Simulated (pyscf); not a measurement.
**Concerted two-bond exchange: methane (CH₄) + H₃C–SnH₂• → H₃C–SnH₂• + methane (CH₄)**

Gas phase, doublet surface, charge 0. Bonds broken: C1–H6, Sn2–C9. Bonds formed: C1–Sn2, H6–C9. Single points on ωB97X-D3(BJ)/def2-SVP structures (PySCF, gas phase).

Transition state (Å):

```xyz
12

C     -1.4024    -0.8920     0.0714
Sn     1.2623     0.3718    -0.6554
H     -1.0669    -0.7098    -0.9637
H     -2.4861    -1.0638     0.0852
H     -0.8442    -1.6806     0.5917
H     -1.2990     0.2312     0.8245
H      1.1334    -0.6422    -2.1066
H      0.3235     1.6574    -1.4352
C     -1.2911     1.3150     1.6115
H     -2.2639     1.2976     2.1189
H     -1.1693     2.1638     0.9271
H     -0.4404     1.1732     2.2897
```

One imaginary mode, 1832i cm⁻¹; descent along it reached the two sides named.

| bond | change | reactant side (Å) | saddle | product side |
|---|---|---|---|---|
| C1–H6 | breaks | 1.099 | 1.356 | 3.6 |
| Sn2–C9 | breaks | 2.156 | 3.5 | 3.9 |
| C1–Sn2 | forms | 4.0 | 3.0 | 2.164 |
| H6–C9 | forms | 3.0 | 1.340 | 1.099 |

Electronic energies relative to the separated reactants (eV):

```json
[
 {"level": "ωB97X-D3(BJ)/def2-TZVP", "barrier": "2.49", "reaction energy": "0.00", "reverse barrier": "2.49"},
 {"level": "PBE/def2-TZVP", "barrier": "2.26", "reaction energy": "0.00", "reverse barrier": "2.26"},
 {"level": "r²SCAN/def2-TZVP", "barrier": "2.34", "reaction energy": "0.00", "reverse barrier": "2.34"},
 {"level": "B3LYP-D3(BJ)/def2-TZVP", "barrier": "2.19", "reaction energy": "0.00", "reverse barrier": "2.19"},
 {"level": "PBE0-D3(BJ)/def2-TZVP", "barrier": "2.38", "reaction energy": "0.00", "reverse barrier": "2.38"},
 {"level": "M06-2X/def2-TZVP", "barrier": "2.63", "reaction energy": "0.00", "reverse barrier": "2.63"},
 {"level": "ωB97M-D3(BJ)/def2-TZVP", "barrier": "2.47", "reaction energy": "0.00", "reverse barrier": "2.47"},
 {"level": "HF/def2-TZVP", "barrier": "2.82", "reaction energy": "0.00", "reverse barrier": "2.82"}
]
```

With ωB97M-D3(BJ)/def2-TZVP energies and thermal terms (ideal gas, 1 atm, RRHO with modes under 100 cm⁻¹ raised to 100, one conformer, R ln 2 for chiral ones without a mode under 150 cm⁻¹), in eV:

| T (K) | ΔH‡ | ΔG‡ | ΔH | ΔG |
|---|---|---|---|---|
| 298 | 2.30 | 2.60 | 0.00 | 0.00 |
| 600 | 2.35 | 2.88 | 0.00 | 0.00 |
| 900 | 2.41 | 3.13 | 0.00 | 0.00 |
| 1200 | 2.46 | 3.37 | 0.00 | 0.00 |

The same reactants have a lower exit, to H₃C–SnH₃ + CH₃• (barrier +1.58 eV at ωB97M-D3(BJ)/def2-TZVP, against +2.47 eV here). One saddle was located; it need not be the lowest between these sides. Elements past Kr carry the def2 core potentials, without spin-orbit coupling.
